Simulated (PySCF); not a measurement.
# C4H7FS: the cost of one run

Computed with PySCF 2.14.0, with density-fitted response routines of our own, on a single molecule in the gas phase. Atoms count from 0, in the outputs and in this text.

## (1) The starting structure

13 atoms, charge 0, multiplicity 1; geometry from: GFN2-xTB, normal-mode sample at 300 K. It lies 1.62 eV above the xTB minimum.

Bonds of the start (Å): C0–C1 1.53, C1–S2 1.76, S2–C3 1.78, C3–C4 1.50, C4–F5 1.36, C3–C1 1.52, C0–H6 1.36, C0–H7 1.21, C0–H8 1.22, C1–H9 1.11, C3–H10 1.05, C4–H11 1.15, C4–H12 1.17.

## (2) Nuclear shieldings: PBE0/pcSseg-1

What the job is given:

```
{"job": {"kind": "nmr", "xc": "PBE0", "basis": "pcSseg-1"}, "charge": 0, "multiplicity": 1}
C     -1.519247     0.202902     0.471579
C     -0.686812    -0.869692    -0.226169
S      0.501356    -1.787361     0.697639
C      0.761957    -0.548860    -0.547375
C      1.483944     0.670778    -0.065324
F      1.126062     1.738879    -0.823685
H     -2.390802     0.615456    -0.493408
H     -2.110434    -0.398238     1.340677
H     -0.871081     1.102950     0.978368
H     -1.176448    -1.428184    -1.053006
H      1.181662    -0.937488    -1.430422
H      2.597048     0.577040    -0.328307
H      1.391731     0.897639     1.075977
```

With the program's defaults for keys left out, this is: GIAO PBE0/pcSseg-1 NMR shielding, non-relativistic, gas phase.

Run with:

```console
$ OMP_NUM_THREADS=1 python probes_run.py task.json out
```

One launch serves the whole session: the jobs run in the order shown.

**Question.** How long does this first job take on 1 thread of Intel Xeon at 2.50GHz, shared host, and how much memory does it need?

About 52 s, with a peak of 0.71 GiB.
